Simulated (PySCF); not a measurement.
Compound: C3H6O2.
Numbering: `[OH:1][CH:2]1[CH2:3][O:4][CH2:5]1` (hydrogens: H6 on O1; H7 on C2; H8, H9 on C3; H10, H11 on C5)

Cartesian coordinates in Å at the PBE0-D3(BJ)/def2-SVP level; atoms count from 1:
```
atom  x, y, z in Å
O1    -0.740    1.604    0.444
C2     0.016    0.453    0.593
C3     1.212    0.191   -0.338
O4     0.755   -1.130   -0.609
C5    -0.494   -0.884    0.028
H6    -0.986    1.688   -0.484
H7     0.286    0.388    1.657
H8     1.199    0.842   -1.237
H9     2.226    0.212    0.097
H10   -0.772   -1.677    0.742
H11   -1.325   -0.749   -0.694
```

Computed with PySCF at PBE0/def2-SVPD, non-relativistic, on one gas-phase PBE0-D3(BJ)/def2-SVP geometry that isn't relaxed in the solvent. The solvent is an IEF-PCM continuum (cavity from Bondi-type radii × 1.2), and excitations are vertical TDDFT with non-equilibrium linear response and a frozen core. Specific hydrogen bonds and non-electrostatic terms are outside this model.

```
run  E − E(gas) (kJ/mol)  HOMO (eV)  HOMO–LUMO gap (eV)  dipole (D)  lowest singlet (eV)  static polarisability (au)
gas                 0.00      -7.54                8.02        0.64                 6.87                        44.1
  P               -28.91      -7.45                8.31        0.95                 6.95                        57.0
  Q               -12.83      -7.49                8.16        0.75                 6.95                        49.4
```

The runs were made in acetonitrile and benzene. Which run belongs to which solvent?

P = acetonitrile, Q = benzene. The dielectric constants are 2.271 (benzene), 35.69 (acetonitrile), and the energy falls further as ε rises. The optical constants n² used for the excitations are 2.25, 1.81 in the same order. In this model the ground state sees the solvent through ε alone.

How constant is the ratio of the lowering to (ε − 1)/(2ε + 1)?

```csv
solvent,(ε − 1)/(2ε + 1),E − E(gas) (kJ/mol),ratio (kJ/mol),polarisation term (kJ/mol)
benzene,0.229,-12.83,-55.9,-13.62
acetonitrile,0.479,-28.91,-60.3,-33.15
```

The ratio changes by +7.8 % in size from benzene to acetonitrile. The polarisation term is half the interaction of the solute with the induced surface charges.

Cost: about 30 s of CPU time on one thread; the machine was shared, so the figure is rough. This is the whole response run at PBE0/def2-SVPD in acetonitrile, SCF included.
